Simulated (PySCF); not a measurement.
**Vertical excitation energies**

Species: C₃H₉O₂P.
InChI=1S/C3H9O2P/c1-2-6(5)3-4/h4,6H,2-3H2,1H3

The calculation used PySCF, TDDFT CAM-B3LYP/def2-SVPD, vertical, gas phase, core orbitals frozen in the response. The structure is a single GFN2-xTB conformer in the gas phase; no vibrational or solvent corrections. Torsions of this conformer, `[CH3:1][CH2:2][P@H:3](=[O:4])[CH2:5][OH:6]`: C1–C2–P3–O4 -168°, C2–P3–C5–O6 72°, H–O6–C5–P3 49°.

| state | E (eV) | ν̃ (cm⁻¹) | f | main configurations (H = HOMO, L = LUMO) |
| --- | --- | --- | --- | --- |
| S1 | 6.82 | 55020 | 0.0037 | H→L+1 (78%), H→L (10%) |
| S2 | 7.26 | 58530 | 0.011 | H-1→L+1 (74%) |
| S3 | 7.44 | 60020 | 0.0089 | H→L (63%) |
| S4 | 7.71 | 62190 | 0.0087 | H→L+2 (82%) |
| S5 | 7.82 | 63050 | 0.012 | H-2→L+1 (34%), H→L+3 (25%), H-2→L (10%) |
| S6 | 7.99 | 64410 | 0.0084 | H-1→L+2 (48%), H-1→L (21%), H-1→L+6 (12%) |
| S7 | 8.03 | 64770 | 0.044 | H-1→L (48%), H-1→L+2 (25%) |
| S8 | 8.26 | 66660 | 0.047 | H→L+3 (55%), H-2→L+1 (20%) |

Triplets, Tamm–Dancoff:

```csv
state,E (eV),λ (nm),"main configurations (H = HOMO, L = LUMO)"
T1,6.50,190.8,"H→L+1 (75%), H→L (9%)"
T2,6.94,178.7,H-1→L+1 (73%)
T3,7.23,171.6,"H→L (40%), H-2→L+1 (18%)"
```

The lowest singlet lies at 6.82 eV (182 nm, vacuum ultraviolet) and is very weak; its leading configuration is HOMO→LUMO+1 (78%). The strongest level in the table is S8 at 8.26 eV (150 nm, f = 0.047). It is the last of those listed, so stronger ones may follow. Löwdin shares by element: HOMO oxygen 56%, carbon 14% or more, phosphorus 14% (atoms not listed hold the other 16%); LUMO carbon 43%, hydrogen 8% or more (atoms not listed hold the other 49%). Weighted by f, the mean energy of these states is 7.94 eV. The oscillator strengths of these states sum to 0.144; summed over the whole spectrum of an exact calculation they would give the number of electrons, 58 (Thomas–Reiche–Kuhn). The listed states span 1.44 eV, and the widest gap between neighbours is 0.43 eV (S1 to S2). Singlets were solved by full linear response, triplets in the Tamm–Dancoff approximation.

Cost: the TDDFT CAM-B3LYP/def2-SVPD run behind this (15 atoms in its input) needed 1.7 min (wall time) on one thread (processor not recorded).
